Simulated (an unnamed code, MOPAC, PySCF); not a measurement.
Noncovalent pair: CH4O (SMILES CO) (first 6 atoms) with CH5N (SMILES CN); geometry from B3LYP-D3(BJ)/def2-TZVP, rigid monomers moved along the line of their centres of mass till H6···N8 is 1.71 Å.
(charge 0, multiplicity 1):
```xyz
13

C      0.7367     0.2766     0.2620
O      0.5017    -0.9136     0.9811
H     -0.1938     0.7666    -0.0550
H      1.3031     0.0207    -0.6346
H      1.3266     1.0048     0.8358
H      0.0076    -0.6872     1.7961
C      0.5882     0.0395     4.1024
N     -0.6242    -0.2386     3.3242
H      1.0946     0.9051     3.6749
H      1.2665    -0.8091     4.0171
H      0.4069     0.2359     5.1650
H     -1.2656     0.5448     3.3565
H     -1.1172    -1.0420     3.6961
```

Interaction energies are E(AB) − E(A) − E(B) at the monomers' geometry in the complex; basis-set methods are counterpoise corrected. Rows marked so take none.

Correlated levels freeze the cores. Rows in 3-21G, 6-31G*, STO-3G carry no dispersion term and start afresh at each structure (6-31G* with six Cartesian d functions). MP2/6-31G* freezes PySCF's default core. The state that AM1, PM6 reach isn't checked.

Run with the unnamed code with Gaussian orbitals; MOPAC for AM1, PM6 (differences of heats of formation); PySCF for 3-21G rows, 6-31G* rows, STO-3G rows, the dispersion terms. Values without a source in brackets are computed.

Other levels give for the interaction energy: PBE/def2-TZVPPD -285.1; B3LYP/def2-TZVPPD -222.1; B3LYP-D3(BJ)/def2-TZVPPD -315.7; wB97M-V/def2-TZVPPD -287.4; CCSD(T)/aug-cc-pVDZ -233.6 meV.

Common cheap choices:

```tsv
level	interaction energy (meV)
AM1	139.4
PM6	-43.4
HF/STO-3G (no counterpoise)	-229.6
HF/3-21G (no counterpoise)	-462.6
B3LYP/3-21G (no counterpoise)	-623.3
B3LYP/6-31G*	-259.5
M06-2X/6-31G* (no counterpoise)	-422.4
MP2/6-31G* (no counterpoise)	-379.8
```
